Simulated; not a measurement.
**Energy profile**

The step: CH₂OS₂ ([OH][C]([S])[SH]) + HF → CH₂OS₂ ([O][C]([SH])[SH]) + HF; bonds formed: H1–F7, S5–H6; bonds broken: H1–O2, H6–F7 (atoms numbered as in the saddle structure below).

| atom | x (Å) | y (Å) | z (Å) |
| --- | --- | --- | --- |
| H1 | -1.1064 | -0.7541 | 0.3624 |
| O2 | -0.2056 | -0.2384 | 0.8788 |
| C3 | 0.4892 | 0.3160 | -0.0165 |
| S4 | 1.9225 | 1.1805 | 0.4424 |
| S5 | 0.1109 | 0.2743 | -1.6756 |
| H6 | -1.1238 | -0.5655 | -1.2862 |
| F7 | -1.8678 | -1.1431 | -0.4619 |
| H8 | 1.7810 | 0.9304 | 1.7565 |

Electronic energies by CCSD(T) at an estimated basis limit (MP2 extrapolated from triple and quadruple zeta, plus CCSD(T) − MP2 in triple zeta), on PBE0-D4/def2-TZVP structures; CH3FOS2, singlet; no counterpoise correction. Computed with an electronic-structure code (basis: def2-TZVPP and def2-QZVPP); correlated methods freeze the cores. Extrapolation: Hartree–Fock as exp(−7.88 √X), correlation as X^−2.97.

Problem. Give the profile in eV, counted from the separated reactants. (An estimate is asked for; the value comes from the calculation.)

Solution. Computed:
```
                                                                                                 point      eV
separated: CH2OS2 (linked as [OH][C]([S])[SH]; H1, O2, C3, S4, S5, H8; singlet) + HF (H6, F7; singlet)   0.000
                                                                                       start structure  -0.424
                                                                                                saddle   0.061
                                                                                         end structure  -0.546
separated: HF (H1, F7; singlet) + CH2OS2 (linked as [O][C]([SH])[SH]; O2, C3, S4, S5, H6, H8; singlet)  -0.156
```

The T1 diagnostic stays at or below 0.017.

For scale, one of the runs: CCSD(T)/def2-TZVPP, 219 basis functions (an equivalent command: `dft run in.yaml --threads 4`). Hardware: 4 CPU threads, shared host. Wall time 110 s; peak host memory 3.4 GiB.
